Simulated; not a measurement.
Born–Oppenheimer molecular dynamics of CH7Al (9 atoms, charge 0, multiplicity 1). It starts from a rough guess of a transition structure, not a stationary point.

The calculation used an electronic-structure code, UKS PBE-D4/def2-SVP.

```
ensemble                      : NVE (velocity Verlet)
time step                     : 0.5 fs
steps asked                   : 150
starting velocities drawn for : 1000 K
seed                          : 140483
```

Frames 1 fs apart, positions in Å, forces in eV/Å.

Velocities at 20.0 fs (Å/ps):

```
Al -4.63 3.88 -8.84
C 7.20 -3.00 15.03
H 10.87 -13.97 20.34
H -13.33 -52.33 45.04
H 36.59 41.52 45.47
H 8.58 -4.03 -48.36
H 28.92 -57.98 19.51
H 3.82 -1.34 10.82
H -37.40 20.16 -35.23
```

```xyz
9
Properties=species:S:1:pos:R:3:forces:R:3 time_fs=20.0 energy_less_start_eV=-0.529 T=1586
Al -0.720 0.143 -0.988 -0.76 0.83 -2.45
C 0.599 -0.421 0.847 -2.75 0.77 1.26
H 0.433 -0.766 -1.542 0.01 -0.35 -0.91
H -2.265 -0.133 -0.907 -0.29 -0.52 0.42
H 0.224 0.549 0.283 1.06 -0.60 1.27
H -0.587 1.802 -1.307 0.28 -0.71 0.42
H 0.136 -0.100 1.856 1.01 -1.10 -0.74
H 1.640 -0.282 0.745 1.95 0.42 0.23
H 0.425 -1.483 0.470 -0.51 1.26 0.51
9
Properties=species:S:1:pos:R:3:forces:R:3 time_fs=21.0 energy_less_start_eV=-0.770 T=1851
Al -0.725 0.147 -0.998 -0.56 0.77 -1.95
C 0.605 -0.424 0.863 -2.21 0.90 0.66
H 0.444 -0.782 -1.526 -0.13 -0.22 -0.86
H -2.280 -0.188 -0.860 0.06 -0.37 0.36
H 0.265 0.588 0.334 0.59 -0.94 0.84
H -0.577 1.794 -1.353 0.19 -0.71 0.42
H 0.169 -0.163 1.873 0.70 -0.80 -0.29
H 1.653 -0.281 0.757 1.66 0.15 0.26
H 0.385 -1.456 0.437 -0.30 1.23 0.55
9
Properties=species:S:1:pos:R:3:forces:R:3 time_fs=22.0 energy_less_start_eV=-0.973 T=2074
Al -0.730 0.152 -1.008 -0.44 0.58 -1.55
C 0.610 -0.426 0.879 -0.88 1.16 -0.05
H 0.453 -0.799 -1.518 -0.29 -0.08 -0.78
H -2.293 -0.246 -0.810 0.40 -0.20 0.27
H 0.312 0.617 0.393 0.17 -1.12 0.48
H -0.565 1.780 -1.395 0.10 -0.65 0.42
H 0.209 -0.234 1.887 0.29 -0.49 0.41
H 1.682 -0.280 0.771 0.75 -0.22 0.31
H 0.343 -1.419 0.409 -0.11 1.01 0.49
9
Properties=species:S:1:pos:R:3:forces:R:3 time_fs=23.0 energy_less_start_eV=-1.081 T=2195
Al -0.735 0.156 -1.018 -0.39 0.26 -1.24
C 0.613 -0.427 0.895 0.58 1.46 -0.56
H 0.460 -0.818 -1.518 -0.44 0.07 -0.69
H -2.303 -0.306 -0.757 0.70 0.00 0.16
H 0.360 0.636 0.457 -0.20 -1.09 0.22
H -0.553 1.760 -1.434 0.02 -0.53 0.40
H 0.252 -0.309 1.904 -0.07 -0.25 1.06
H 1.718 -0.280 0.789 -0.25 -0.58 0.31
H 0.299 -1.371 0.387 0.04 0.65 0.34
9
Properties=species:S:1:pos:R:3:forces:R:3 time_fs=24.0 energy_less_start_eV=-1.115 T=2232
Al -0.740 0.161 -1.029 -0.38 -0.14 -0.99
C 0.618 -0.427 0.910 1.65 1.66 -0.48
H 0.462 -0.836 -1.524 -0.57 0.19 -0.60
H -2.307 -0.366 -0.702 0.93 0.19 0.04
H 0.407 0.644 0.523 -0.50 -0.83 0.04
H -0.540 1.735 -1.468 -0.04 -0.35 0.37
H 0.294 -0.387 1.932 -0.23 -0.12 1.23
H 1.751 -0.286 0.809 -0.99 -0.85 0.25
H 0.256 -1.317 0.367 0.14 0.24 0.14
9
Properties=species:S:1:pos:R:3:forces:R:3 time_fs=25.0 energy_less_start_eV=-1.114 T=2232
Al -0.746 0.165 -1.040 -0.38 -0.59 -0.78
C 0.623 -0.425 0.925 2.17 1.51 0.31
H 0.460 -0.852 -1.536 -0.66 0.29 -0.52
H -2.301 -0.425 -0.647 1.08 0.37 -0.08
H 0.449 0.645 0.589 -0.75 -0.36 -0.07
H -0.528 1.706 -1.499 -0.09 -0.10 0.33
H 0.335 -0.466 1.971 -0.20 0.00 0.72
H 1.775 -0.299 0.832 -1.36 -1.01 0.11
H 0.214 -1.262 0.349 0.20 -0.11 -0.02
9
Properties=species:S:1:pos:R:3:forces:R:3 time_fs=26.0 energy_less_start_eV=-1.090 T=2206
Al -0.751 0.170 -1.052 -0.40 -1.06 -0.59
C 0.630 -0.422 0.941 2.20 0.89 1.38
H 0.450 -0.865 -1.553 -0.71 0.35 -0.44
H -2.285 -0.479 -0.593 1.15 0.54 -0.20
H 0.484 0.642 0.655 -0.92 0.25 -0.11
H -0.516 1.676 -1.527 -0.11 0.18 0.27
H 0.373 -0.545 2.016 -0.11 0.19 -0.20
H 1.787 -0.323 0.856 -1.39 -1.07 -0.07
H 0.174 -1.207 0.330 0.30 -0.28 -0.04
9
Properties=species:S:1:pos:R:3:forces:R:3 time_fs=27.0 energy_less_start_eV=-1.047 T=2158
Al -0.757 0.174 -1.064 -0.42 -1.50 -0.41
C 0.639 -0.419 0.958 1.82 0.02 2.19
H 0.434 -0.875 -1.574 -0.71 0.38 -0.38
H -2.259 -0.529 -0.541 1.14 0.68 -0.30
H 0.509 0.642 0.720 -0.99 0.78 -0.07
H -0.505 1.649 -1.552 -0.12 0.48 0.21
H 0.410 -0.622 2.060 -0.08 0.46 -1.07
H 1.785 -0.357 0.878 -1.10 -1.03 -0.28
H 0.138 -1.154 0.312 0.46 -0.27 0.11
9
Properties=species:S:1:pos:R:3:forces:R:3 time_fs=28.0 energy_less_start_eV=-1.008 T=2115
Al -0.762 0.177 -1.076 -0.43 -1.84 -0.26
C 0.649 -0.416 0.976 1.08 -0.68 2.51
H 0.411 -0.881 -1.599 -0.67 0.36 -0.32
H -2.221 -0.572 -0.491 1.07 0.79 -0.39
H 0.526 0.648 0.784 -0.94 0.97 0.07
H -0.496 1.625 -1.575 -0.12 0.74 0.14
H 0.447 -0.694 2.093 -0.14 0.73 -1.64
H 1.773 -0.400 0.899 -0.52 -0.90 -0.50
H 0.105 -1.104 0.294 0.66 -0.18 0.39
9
Properties=species:S:1:pos:R:3:forces:R:3 time_fs=29.0 energy_less_start_eV=-0.995 T=2102
Al -0.768 0.180 -1.088 -0.42 -2.03 -0.15
C 0.660 -0.413 0.996 0.13 -0.89 2.39
H 0.382 -0.884 -1.627 -0.58 0.32 -0.29
H -2.174 -0.608 -0.445 0.93 0.86 -0.45
H 0.534 0.664 0.849 -0.75 0.70 0.24
H -0.488 1.609 -1.597 -0.13 0.92 0.10
H 0.482 -0.760 2.111 -0.28 0.93 -1.84
H 1.756 -0.452 0.914 0.25 -0.72 -0.70
H 0.079 -1.056 0.280 0.84 -0.09 0.68
9
Properties=species:S:1:pos:R:3:forces:R:3 time_fs=30.0 energy_less_start_eV=-1.016 T=2124
Al -0.775 0.182 -1.100 -0.37 -2.04 -0.09
C 0.672 -0.411 1.018 -0.71 -0.60 2.01
H 0.348 -0.884 -1.658 -0.46 0.24 -0.27
H -2.117 -0.635 -0.404 0.73 0.90 -0.47
H 0.534 0.687 0.916 -0.46 0.10 0.37
H -0.481 1.602 -1.618 -0.15 0.98 0.10
H 0.514 -0.817 2.112 -0.45 1.01 -1.69
H 1.742 -0.511 0.923 0.93 -0.51 -0.87
H 0.061 -1.009 0.273 0.94 -0.08 0.91
9
Properties=species:S:1:pos:R:3:forces:R:3 time_fs=31.0 energy_less_start_eV=-1.063 T=2176
Al -0.781 0.183 -1.112 -0.28 -1.85 -0.09
C 0.683 -0.409 1.042 -0.98 -0.07 1.41
H 0.309 -0.881 -1.691 -0.31 0.14 -0.26
H -2.053 -0.654 -0.367 0.48 0.89 -0.45
H 0.530 0.710 0.987 -0.12 -0.58 0.41
H -0.476 1.604 -1.638 -0.19 0.91 0.14
H 0.542 -0.864 2.097 -0.64 0.94 -1.20
H 1.736 -0.575 0.924 1.15 -0.24 -0.95
H 0.051 -0.962 0.274 0.90 -0.13 1.01
```

Of the whole run (75 fs, mean temperature of the second half 2189 K): The conserved energy stayed within 0.29 meV per atom of its start (net change 0.13 meV per atom), so the integration is sound. The system heated up, since it started high on the potential surface and ran downhill. A run of 0.075 ps of so small a system gives no equilibrium averages. The orbitals stay closed-shell, which can raise the energy where a bond breaks towards radicals; this wasn't checked here.

Time of the run: 3 min on 1 thread of Intel(R) Xeon(R) 6975P-C (Granite Rapids), with other jobs on the host, peak memory 0.16 GiB.
